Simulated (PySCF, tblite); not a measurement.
# CH₈GeOSi: metal-cation adducts, NMR shifts, part 2 of 4

tblite 0.8.0 and PySCF 2.14.0. Atoms count from 0. The steps go on from the part before.

## 8. Relaxing the molecule at PBE0-D3(BJ)/def2-SVP

This step treats CH8GeMgOSi (+2), `C[O][GeH2][SiH3].[Mg+2]`.

Job settings and geometry (Å):

```
{"job": {"xc": "PBE0", "basis": "def2-SVP", "d3": "d3bj", "grid": 1, "kind": "geom"}, "charge": 2, "multiplicity": 1}
C     -1.847497     0.058893    -0.503774
O     -1.047496    -0.957807     0.156375
Ge     0.256998    -0.238850     1.384809
Si     2.119001     0.127605    -0.715907
H     -2.045377    -0.257599    -1.539115
H     -1.300441     1.009200    -0.517727
H     -2.796788     0.221367     0.026447
H     -0.516326     0.847149     2.197100
H      0.576718    -1.457563     2.301078
H      1.735486     1.523833    -0.993268
H      3.299332    -0.170611     0.104461
H      1.585962    -0.911503    -1.619327
Mg    -2.112453    -2.658479    -0.008992
```

The program printed:

```text
step   0  E = -2682.90227663  max force = 0.030897
step   1  E = -2682.92216817  max force = 0.029042
step   2  E = -2682.92051005  max force = 0.030275
step   3  E = -2682.92796598  max force = 0.022907
step   4  E = -2682.93161329  max force = 0.014786
step   5  E = -2682.93003484  max force = 0.023456
step   6  E = -2682.93513791  max force = 0.014444
step   7  E = -2682.93677106  max force = 0.017772
step   8  E = -2682.94056345  max force = 0.008277
step   9  E = -2682.94647683  max force = 0.011202
step  10  E = -2682.94682944  max force = 0.017210
step  11  E = -2682.94950906  max force = 0.009979
step  12  E = -2682.95176536  max force = 0.011511
step  13  E = -2682.95279465  max force = 0.009681
step  14  E = -2682.95370545  max force = 0.005373
step  15  E = -2682.95374404  max force = 0.010177
step  16  E = -2682.95461370  max force = 0.001695
step  17  E = -2682.95475700  max force = 0.001101
step  18  E = -2682.95483015  max force = 0.000510
step  19  E = -2682.95497367  max force = 0.000818
step  20  E = -2682.95506804  max force = 0.000882
step  21  E = -2682.95513167  max force = 0.000752
step  22  E = -2682.95517056  max force = 0.000582
step  23  E = -2682.95520601  max force = 0.000442
step  24  E = -2682.95526720  max force = 0.000987
step  25  E = -2682.95535300  max force = 0.001596
step  26  E = -2682.95543113  max force = 0.001821
step  27  E = -2682.95548951  max force = 0.001716
step  28  E = -2682.95554968  max force = 0.001027
step  29  E = -2682.95560974  max force = 0.000770
step  30  E = -2682.95564232  max force = 0.000547
step  31  E = -2682.95565595  max force = 0.000386
optimisation converged
```

It took 7.5 min on 1 thread of Arm Neoverse N1, shared host; peak memory 0.62 GiB.

The steps of the relaxation: (the energy doesn't fall at every step)

```
step  energy from step 0 (eV)  largest force component (eV/Å)
   0                   0.0000                          1.5888
   1                  -0.5413                          1.4934
   2                  -0.4962                          1.5568
   3                  -0.6990                          1.1779
   4                  -0.7983                          0.7603
   5                  -0.7553                          1.2062
   6                  -0.8942                          0.7427
   7                  -0.9386                          0.9139
   8                  -1.0418                          0.4256
   9                  -1.2027                          0.5760
  10                  -1.2123                          0.8850
  11                  -1.2853                          0.5131
  12                  -1.3467                          0.5919
  13                  -1.3747                          0.4978
  14                  -1.3994                          0.2763
  15                  -1.4005                          0.5233
  16                  -1.4242                          0.0872
  17                  -1.4281                          0.0566
  18                  -1.4301                          0.0262
  19                  -1.4340                          0.0421
  20                  -1.4365                          0.0454
  21                  -1.4383                          0.0387
  22                  -1.4393                          0.0299
  23                  -1.4403                          0.0227
  24                  -1.4419                          0.0508
  25                  -1.4443                          0.0821
  26                  -1.4464                          0.0936
  27                  -1.4480                          0.0882
  28                  -1.4496                          0.0528
  29                  -1.4513                          0.0396
  30                  -1.4522                          0.0281
  31                  -1.4525                          0.0198
```


```
   bond  before (Å)  after (Å)  change (Å)
H8–Mg12       3.743      1.909      -1.834
Ge2–Si3       2.831      2.436      -0.395
O1–Mg12       2.013      1.885      -0.129
 Ge2–H8       1.558      1.683      +0.125
 Ge2–H7       1.561      1.536      -0.025
Si3–H10       1.468      1.484      +0.016
 Si3–H9       1.474      1.484      +0.010
Si3–H11       1.476      1.484      +0.008
```

The end geometry stands in the next job.

```
                         at the end point                value
  point group (found at 0.08 Å tolerance)                   C1
rotational constants (GHz, main isotopes)  3.073, 1.236, 1.090
```

## 9. Single point (CH₈GeMgOSi (+2)): M06-2X/def2-TZVP

Geometry: PBE0-D3(BJ)/def2-SVP.

Job settings and geometry (Å):

```
{"job": {"kind": "sp", "xc": "M06-2X", "basis": "def2-TZVP", "grid": 3}, "charge": 2, "multiplicity": 1}
C     -2.170412     0.033997    -0.602472
O     -1.352629    -0.947391     0.088184
Ge     0.287720    -0.422200     0.956549
Si     2.084188     0.267019    -0.537308
H     -3.029984    -0.477304    -1.053682
H     -1.575419     0.505771    -1.397238
H     -2.526274     0.784610     0.117410
H     -0.215556     0.189401     2.272436
H      0.371108    -2.061121     1.328495
H      1.690609     1.654597    -0.888184
H      3.265742     0.128353     0.349882
H      1.989570    -0.721782    -1.640292
Mg    -1.275013    -2.746126     0.645760
```

The program printed:

```text
coarse grid: 50200 points
cycle   1  E = -2683.9314420737  dE =  2.675e-01  |g| = 7.373e-01  |ddm| = 2.783e+00
cycle   2  E = -2683.9247079279  dE =  6.734e-03  |g| = 8.897e-01  |ddm| = 9.283e-01
cycle   3  E = -2684.0382673850  dE = -1.136e-01  |g| = 1.241e-01  |ddm| = 4.400e-01
cycle   4  E = -2684.0409754897  dE = -2.708e-03  |g| = 5.356e-02  |ddm| = 1.038e-01
cycle   5  E = -2684.0413725941  dE = -3.971e-04  |g| = 9.309e-03  |ddm| = 3.333e-02
cycle   6  E = -2684.0413898987  dE = -1.730e-05  |g| = 1.716e-03  |ddm| = 8.515e-03
cycle   7  E = -2684.0413911422  dE = -1.244e-06  |g| = 5.739e-04  |ddm| = 2.522e-03
final grid: 165064 points
cycle   8  E = -2684.0421661815  dE = -1.170e-05  |g| = 2.128e-03  |ddm| = 1.353e-02
cycle   9  E = -2684.0421663925  dE = -2.110e-07  |g| = 1.884e-03  |ddm| = 2.331e-03
cycle  10  E = -2684.0421668811  dE = -4.886e-07  |g| = 5.362e-04  |ddm| = 1.003e-03
cycle  11  E = -2684.0421669318  dE = -5.075e-08  |g| = 8.837e-05  |ddm| = 3.125e-04
cycle  12  E = -2684.0421669348  dE = -3.002e-09  |g| = 2.736e-05  |ddm| = 1.284e-04
converged SCF energy = -2684.0421669348
```

Wall time 50 s (1 thread of Arm Neoverse N1, shared host); peak memory 0.74 GiB.

## 10. Relaxing the molecule with GFN2-xTB

This step treats CH8GeNaOSi+, `C[O][GeH2][SiH3].[Na+]`.

Job settings and geometry (Å):

```
{"job": {"kind": "relax", "xc": "GFN2-xTB", "basis": "xTB"}, "charge": 1, "multiplicity": 1}
C     -1.891000     0.165800    -0.575600
O     -1.293600    -0.853100     0.108200
Ge     0.200700    -0.520900     1.101400
Si     1.960000     0.174700    -0.372500
H     -2.821900    -0.229700    -1.033600
H     -1.281000     0.591300    -1.382400
H     -2.211500     1.017300     0.075000
H     -0.154600     0.603700     2.127200
H      0.484700    -1.843900     1.820600
H      1.570300     1.381200    -1.114700
H      3.174000     0.461100     0.452700
H      2.267900    -0.945800    -1.313200
Na    -2.193800    -3.108400     0.406700
```

The program printed:

```text
step      E/eV     max force
  0    -375.79728    2.349
  1    -375.94101    1.343
  2    -376.00390    0.685
  3    -376.04522    0.664
  4    -376.07039    0.415
  5    -376.10166    0.591
  6    -376.13097    0.600
  7    -376.16440    0.561
  8    -376.18713    0.382
  9    -376.20355    0.352
 10    -376.22163    0.393
 11    -376.24064    0.463
 12    -376.25560    0.356
 13    -376.26536    0.261
 14    -376.27048    0.220
 15    -376.27548    0.223
 16    -376.28025    0.186
 17    -376.28375    0.128
 18    -376.28667    0.144
 19    -376.28997    0.209
 20    -376.29398    0.223
 21    -376.29876    0.200
 22    -376.30364    0.180
 23    -376.30780    0.168
 24    -376.31109    0.155
 25    -376.31388    0.178
 26    -376.31649    0.180
 27    -376.31896    0.136
 28    -376.32081    0.119
 29    -376.32181    0.088
 30    -376.32243    0.069
 31    -376.32302    0.061
 32    -376.32363    0.069
 33    -376.32421    0.061
 34    -376.32469    0.063
 35    -376.32513    0.057
 36    -376.32563    0.076
 37    -376.32615    0.070
 38    -376.32663    0.062
 39    -376.32700    0.054
 40    -376.32730    0.052
 41    -376.32761    0.059
 42    -376.32794    0.063
 43    -376.32825    0.052
 44    -376.32850    0.050
 45    -376.32869    0.045
 46    -376.32885    0.037
 47    -376.32899    0.038
 48    -376.32909    0.030
 49    -376.32918    0.036
 50    -376.32928    0.044
 51    -376.32945    0.049
 52    -376.32967    0.056
 53    -376.32987    0.042
 54    -376.32997    0.017
 55    -376.33002    0.017
 56    -376.33005    0.018
 57    -376.33012    0.024
 58    -376.33022    0.032
 59    -376.33036    0.043
 60    -376.33050    0.039
 61    -376.33063    0.031
 62    -376.33075    0.030
 63    -376.33085    0.026
 64    -376.33094    0.022
 65    -376.33103    0.023
 66    -376.33115    0.040
 67    -376.33137    0.053
 68    -376.33165    0.052
 69    -376.33190    0.047
 70    -376.33202    0.034
 71    -376.33209    0.021
 72    -376.33215    0.019
 73    -376.33219    0.023
 74    -376.33225    0.023
 75    -376.33232    0.024
 76    -376.33243    0.044
 77    -376.33262    0.062
 78    -376.33292    0.069
 79    -376.33324    0.058
 80    -376.33350    0.037
 81    -376.33368    0.035
 82    -376.33381    0.036
 83    -376.33393    0.031
 84    -376.33405    0.021
 85    -376.33415    0.020
 86    -376.33423    0.027
 87    -376.33433    0.031
 88    -376.33445    0.028
 89    -376.33456    0.017
 90    -376.33464    0.019
 91    -376.33468    0.013
 92    -376.33471    0.011
 93    -376.33473    0.011
 94    -376.33475    0.010
 95    -376.33479    0.014
 96    -376.33487    0.022
 97    -376.33499    0.027
 98    -376.33512    0.026
 99    -376.33521    0.018
100    -376.33526    0.017
101    -376.33530    0.017
102    -376.33539    0.025
103    -376.33558    0.040
104    -376.33602    0.064
105    -376.33668    0.093
106    -376.33721    0.078
107    -376.33552    0.132
108    -376.33784    0.032
109    -376.33790    0.021
110    -376.33796    0.018
111    -376.33799    0.019
112    -376.33805    0.022
113    -376.33809    0.017
114    -376.33813    0.012
115    -376.33816    0.013
116    -376.33818    0.011
117    -376.33821    0.012
118    -376.33823    0.014
119    -376.33827    0.016
120    -376.33830    0.017
121    -376.33832    0.017
122    -376.33834    0.014
123    -376.33836    0.009
```

Relaxation path: (not every step is listed)

```
step  energy from step 0 (eV)  largest force (eV/Å)
   0                   0.0000                2.3490
   1                  -0.1437                1.3427
   2                  -0.2066                0.6849
   3                  -0.2479                0.6637
   4                  -0.2731                0.4155
   5                  -0.3044                0.5912
   6                  -0.3337                0.5999
   7                  -0.3671                0.5610
   8                  -0.3899                0.3818
  19                  -0.4927                0.2085
  30                  -0.5251                0.0688
  41                  -0.5303                0.0595
  52                  -0.5324                0.0563
  63                  -0.5336                0.0257
  74                  -0.5350                0.0233
  85                  -0.5369                0.0197
  96                  -0.5376                0.0216
 107                  -0.5382                0.1318
 118                  -0.5410                0.0142
 119                  -0.5410                0.0161
 120                  -0.5410                0.0168
 121                  -0.5410                0.0170
 122                  -0.5411                0.0140
 123                  -0.5411                0.0093
```

Distances of close pairs at the start and the end, largest changes first:

```
    bond  before (Å)  after (Å)  change (Å)
 H8–Na12       3.282      2.320      -0.962
Ge2–Na12       3.593      3.010      -0.584
 O1–Na12       2.447      2.011      -0.436
  Ge2–H8       1.532      1.609      +0.076
   C0–O1       1.365      1.426      +0.062
  O1–Ge2       1.825      1.883      +0.058
 Si3–H10       1.496      1.459      -0.037
 Si3–H11       1.495      1.468      -0.027
```

The end geometry stands in the next job.

## 11. Infrared spectrum with GFN2-xTB

Job settings and geometry (Å):

```
{"job": {"kind": "ir", "xc": "GFN2-xTB", "basis": "xTB"}, "charge": 1, "multiplicity": 1}
C     -1.796837     0.100064    -0.709277
O     -1.294012    -0.946811     0.118733
Ge     0.246072    -0.499555     1.105255
Si     1.935180     0.272699    -0.412132
H     -2.709479    -0.243774    -1.192502
H     -1.072611     0.367485    -1.482659
H     -2.025649     0.990169    -0.116807
H     -0.421175     0.302776     2.245337
H      0.254016    -1.994021     1.700794
H      1.555741     1.645005    -0.756869
H      3.210191     0.177656     0.290616
H      1.811662    -0.652099    -1.545544
Na    -1.882933    -2.626298     1.055104
```

The program printed:

```text
mode    cm-1     km/mol
  1      36.7     10.42
  2      58.7      0.89
  3      72.4      6.53
  4      93.1     15.04
  5     107.9      3.09
  6     145.2     13.25
  7     174.0      9.80
  8     250.0      8.10
  9     301.8     41.04
 10     303.2     60.38
 11     415.0    127.91
 12     476.5     10.29
 13     481.7     42.17
 14     614.4     63.16
 15     650.0    832.06
 16     721.0    129.99
 17     729.1    164.74
 18     734.9    395.78
 19     808.7     83.29
 20    1021.1    106.49
 21    1124.9      4.74
 22    1132.7     23.41
 23    1328.0    984.01
 24    1422.6      1.81
 25    1477.6      8.22
 26    1479.6     10.09
 27    1683.1    707.80
 28    2221.8    153.47
 29    2255.4    207.70
 30    2309.1    187.40
 31    2936.3     29.42
 32    2948.1     31.19
 33    3002.3     13.49
ZPE 200.477  H(298)-E 231.562  G(298)-E 105.679 kJ/mol  S 422.21 J/(mol K)
```

Which atoms move in the most intense modes:

```
cm⁻¹  km/mol                                 atoms
 650   832.1                      H8 53 %, H7 20 %
 729   164.7           H9 57 %, H11 29 %, H10 11 %
 735   395.8  H8 29 %, H9 19 %, H10 18 %, H11 18 %
1328   984.0                               H8 95 %
1683   707.8                               H7 96 %
2222   153.5                              H11 92 %
2255   207.7                               H9 92 %
2309   187.4                              H10 95 %
```

## 12. Optimising the geometry at PBE0-D3(BJ)/def2-SVP

This step treats CH8GeNaOSi+, `C[O][GeH2][SiH3].[Na+]`.

The job, as its differences from that of step 11:

```diff
@@ -1,2 +1,2 @@
-{"job": {"kind": "ir", "xc": "GFN2-xTB", "basis": "xTB"}, "charge": 1, "multiplicity": 1}
+{"job": {"xc": "PBE0", "basis": "def2-SVP", "d3": "d3bj", "grid": 1, "kind": "geom"}, "charge": 1, "multiplicity": 1}
 C     -1.796837     0.100064    -0.709277
```

The program printed:

```text
step   0  E = -2645.64562100  max force = 0.024094
step   1  E = -2645.65443258  max force = 0.007312
step   2  E = -2645.65535246  max force = 0.004495
step   3  E = -2645.65569173  max force = 0.007743
step   4  E = -2645.65628117  max force = 0.003892
step   5  E = -2645.65641224  max force = 0.001621
step   6  E = -2645.65649075  max force = 0.000608
step   7  E = -2645.65651265  max force = 0.000478
step   8  E = -2645.65653390  max force = 0.000445
step   9  E = -2645.65655925  max force = 0.000466
step  10  E = -2645.65657949  max force = 0.000572
step  11  E = -2645.65658792  max force = 0.000394
optimisation converged
```

It took 2.7 min on 1 thread of Arm Neoverse N1, shared host; peak memory 0.61 GiB.

Step by step:

```
step  energy from step 0 (eV)  largest force component (eV/Å)
   0                   0.0000                          1.2390
   1                  -0.2398                          0.3760
   2                  -0.2648                          0.2311
   3                  -0.2740                          0.3982
   4                  -0.2901                          0.2001
   5                  -0.2936                          0.0834
   6                  -0.2958                          0.0313
   7                  -0.2964                          0.0246
   8                  -0.2970                          0.0229
   9                  -0.2976                          0.0240
  10                  -0.2982                          0.0294
  11                  -0.2984                          0.0203
```

Distances of close pairs at the start and the end, largest changes first:

```
    bond  before (Å)  after (Å)  change (Å)
 H8–Na12       2.320      3.146      +0.825
Ge2–Na12       3.010      3.461      +0.451
 O1–Na12       2.011      2.156      +0.145
  Ge2–H8       1.609      1.546      -0.062
  O1–Ge2       1.883      1.853      -0.030
 Si3–H10       1.459      1.489      +0.030
  Si3–H9       1.465      1.489      +0.024
 Si3–H11       1.468      1.492      +0.024
```

The next job starts from the end point, and lists it.

```
                         at the end point                value
  point group (found at 0.08 Å tolerance)                   C1
rotational constants (GHz, main isotopes)  3.246, 1.112, 1.015
```

## 13. Single point (CH₈GeNaOSi+): M06-2X/def2-TZVP

Geometry: PBE0-D3(BJ)/def2-SVP.

Job settings and geometry (Å):

```
{"job": {"kind": "sp", "xc": "M06-2X", "basis": "def2-TZVP", "grid": 3}, "charge": 1, "multiplicity": 1}
C     -1.867731     0.052464    -0.567685
O     -1.264588    -0.943493     0.244103
Ge     0.266936    -0.436021     1.155857
Si     1.901509     0.248592    -0.450775
H     -2.771783    -0.358904    -1.043930
H     -1.189403     0.385390    -1.372501
H     -2.168550     0.932645     0.025920
H     -0.208031     0.614947     2.174353
H      0.555545    -1.778702     1.866495
H      1.496571     1.573271    -0.998129
H      3.217691     0.319306     0.240882
H      1.898791    -0.793398    -1.518013
Na    -2.057715    -2.925499     0.543479
```

The program printed:

```text
coarse grid: 50080 points
cycle   1  E = -2646.6319107747  dE = -3.428e-01  |g| = 7.285e-01  |ddm| = 2.503e+00
cycle   2  E = -2646.5850080443  dE =  4.690e-02  |g| = 9.326e-01  |ddm| = 7.796e-01
cycle   3  E = -2646.7161190744  dE = -1.311e-01  |g| = 9.730e-02  |ddm| = 4.654e-01
cycle   4  E = -2646.7175326777  dE = -1.414e-03  |g| = 3.986e-02  |ddm| = 6.988e-02
cycle   5  E = -2646.7177253491  dE = -1.927e-04  |g| = 5.948e-03  |ddm| = 2.340e-02
cycle   6  E = -2646.7177320919  dE = -6.743e-06  |g| = 1.279e-03  |ddm| = 5.262e-03
final grid: 164584 points
cycle   7  E = -2646.7185085179  dE = -1.382e-05  |g| = 2.187e-03  |ddm| = 1.632e-02
cycle   8  E = -2646.7185088468  dE = -3.289e-07  |g| = 1.982e-03  |ddm| = 2.492e-03
cycle   9  E = -2646.7185092774  dE = -4.306e-07  |g| = 3.881e-04  |ddm| = 9.273e-04
cycle  10  E = -2646.7185093035  dE = -2.605e-08  |g| = 1.928e-04  |ddm| = 3.131e-04
cycle  11  E = -2646.7185093099  dE = -6.391e-09  |g| = 4.304e-05  |ddm| = 1.277e-04
converged SCF energy = -2646.7185093099
```

Run time: 48 s. Hardware: 1 thread of Arm Neoverse N1, shared host; peak memory 0.78 GiB.

[end of part 2 of 4]
